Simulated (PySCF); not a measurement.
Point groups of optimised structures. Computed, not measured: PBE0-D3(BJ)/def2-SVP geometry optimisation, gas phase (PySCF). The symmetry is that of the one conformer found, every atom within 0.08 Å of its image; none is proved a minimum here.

Point group, rotor type and polarity of `O=[N+]([O-])c1ccc(F)cc1`?

C2v; near-prolate asymmetric top; symmetry number 2; 4 operations, which sort the 14 atoms into 9 sets; dipole 3.16 D, along a, the twofold axis; A, B, C = 3986, 807.1, 671.2 MHz.

Point group, rotor type and polarity of `[CH3:1][NH:2][C@@H:3]1[CH2:4][CH2:5][SiH2:6]1` with C1–N2–C3–C4 178°, N2–C3–C4–C5 -83°, C3–C4–C5–Si6 -25°, C4–C5–Si6–C3 20°, N2–C3–Si6–C5 90°?

C1; asymmetric top; symmetry number 1; this conformer is chiral (no improper operation); dipole 1.13 D.

Point group, rotor type and polarity of `[O:1]=[N+:2]([O-:3])[c:4]1[cH:5][cH:6][cH:7][c:8]([F:9])[cH:10]1`?

Cs; asymmetric top; symmetry number 1; 2 operations, which sort the 14 atoms into 14 sets; dipole 3.81 D, in the ab plane, which is the mirror; heavy atoms equivalent by symmetry: none.

Point group, rotor type and polarity of `[CH:1]1=[CH:2][S:3][C:4](=[C:5]2[S:6][CH:7]=[CH:8][S:9]2)[S:10]1`?

D2h; asymmetric top; symmetry number 4; 8 operations, which sort the 14 atoms into 4 sets; dipole forbidden by symmetry (computed 0.00 D); A, B, C = 1624, 560.0, 416.4 MHz; heavy atoms equivalent by symmetry: C1/C2/C7/C8, S3/S6/S9/S10, C4/C5.

`[BH:1]1[NH:2][CH2:3][CH2:4][NH:5]1`: symmetry, top, dipole?

C2v; asymmetric top; symmetry number 2; 4 operations, which sort the 12 atoms into 6 sets; dipole 1.30 D, along b, the twofold axis; A, B, C = 7793, 7365, 3975 MHz; heavy atoms equivalent by symmetry: N2/N5, C3/C4.

Cost: 5 timed runs behind this (PBE0-D3(BJ)/def2-SVP geometry optimisation; inputs of 12 to 17 atoms) took 21 s to 2.7 min of wall time each (median 81 s), on one thread of various Arm Neoverse and Intel Xeon processors (where recorded). Some hosts were shared, so the times are rough.
